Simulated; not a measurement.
Input for the program: R-RI-MP2/aug-cc-pV(Q+d)Z on CH5N (SMILES CN). Files ending in .json are basis or fitting sets from the Basis Set Exchange.

Input:
```yaml
crystal:
  periodic: [false, false, false]
  atoms:
    - {symbol: C, position_ang: [-0.69365066, -0.37464447, 3.63835887]}
    - {symbol: N, position_ang: [0.51199474, 0.37538576, 3.27895179]}
    - {symbol: H, position_ang: [-0.58207541, -1.40836850, 3.30944677]}
    - {symbol: H, position_ang: [-1.54623729, 0.04420692, 3.10323114]}
    - {symbol: H, position_ang: [-0.92499811, -0.37851176, 4.71000424]}
    - {symbol: H, position_ang: [1.33258284, -0.00955231, 3.73093026]}
    - {symbol: H, position_ang: [0.43845127, 1.34411135, 3.56591420]}
basis:
  gaussian:
    orbitals: aug-cc-pV_Q+d_Z.json
    fitting: {mean_field: def2-universal-JKFIT, correlation: aug-cc-pVQZ-RIFIT.json}
magnetization: {spin_polarized: false}
correlation: {method: mp2, electrons: outside_noble_gas}
scf: {lower_state_search: off}
```

The log:

```
WARN dft: RAYON_NUM_THREADS=2 ignored (pool sized by the plan → 2); use --threads N
Functional definition: HF
these checks for a lower state are left out or cut short: stability, starts, cluster_reference, orbital_swaps, neighbouring_geometries, increment
integrals: 0.42 GiB planned
242 factors; integrals over basis functions are off by at most 4.0e0 eV
mean field: 0.67 GiB planned
mean field evaluation 1: about -2589.7511 eV, gradient 3.3e1 eV
mean field evaluation 2: about -2591.5935 eV, gradient 1.7e1 eV
mean field evaluation 4: about -2592.1936 eV, gradient 6.0e-1 eV
mean field -2592.19512255 eV, -95.2614137008 hartree, gradient 3.0e-6 eV, S^2 0.000000; 0 other end points of the search recorded, 0 dependent functions left out
2 core orbitals not correlated
736 factors; their error is unknown
reference -2592.19512255 eV, -95.2614137008 hartree; 7, 7 occupied and 381, 381 virtual orbitals, 736 factors
second order -11.81737407 eV of doubles, -0.00000000 eV of singles
Total energy: -2604.01249662 eV, -95.6956941879 hartree
Checks for a lower state left out: stability, starts, cluster_reference, orbital_swaps, neighbouring_geometries, increment
```

The calculation finished and met its thresholds.

Cost: about 4 core-seconds (a rough figure).
